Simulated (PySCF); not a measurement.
C$_{2}$H$_{4}$O (charge 0, multiplicity 1)

The numbers are results of B3LYP-D3(BJ)/def2-TZVP run with PySCF, not measurements. In this run the bonds changed from the drawn structure [CH2]O[CH2]: the ring closed to oxirane (ethylene oxide, C1CO1), and the values below are for closed-shell oxirane.

```
Item                                    Value
-------------  ------------------------------
HOMO                                 -7.64 eV
dipole moment                          1.93 D
LUMO                                  1.38 eV
HOMO–LUMO gap                         9.02 eV
total energy                     -153.8589 Ha
cost           around 14 core-seconds (rough)
```

Bonded distances (Å): C1–O2 1.428, C1–C3 1.463, C1–H4 1.086, C1–H5 1.086, O2–C3 1.428, C3–H6 1.086, C3–H7 1.086. Bond angles (°): O2–C1–C3 59.2, O2–C1–H4 115.2, O2–C1–H5 115.2, C3–C1–H4 119.6, C3–C1–H5 119.6, H4–C1–H5 115.6, C1–O2–C3 61.6, C1–C3–O2 59.2, C1–C3–H6 119.6, C1–C3–H7 119.6, O2–C3–H6 115.2, O2–C3–H7 115.2, H6–C3–H7 115.6.
Charge 0, spin multiplicity 1.
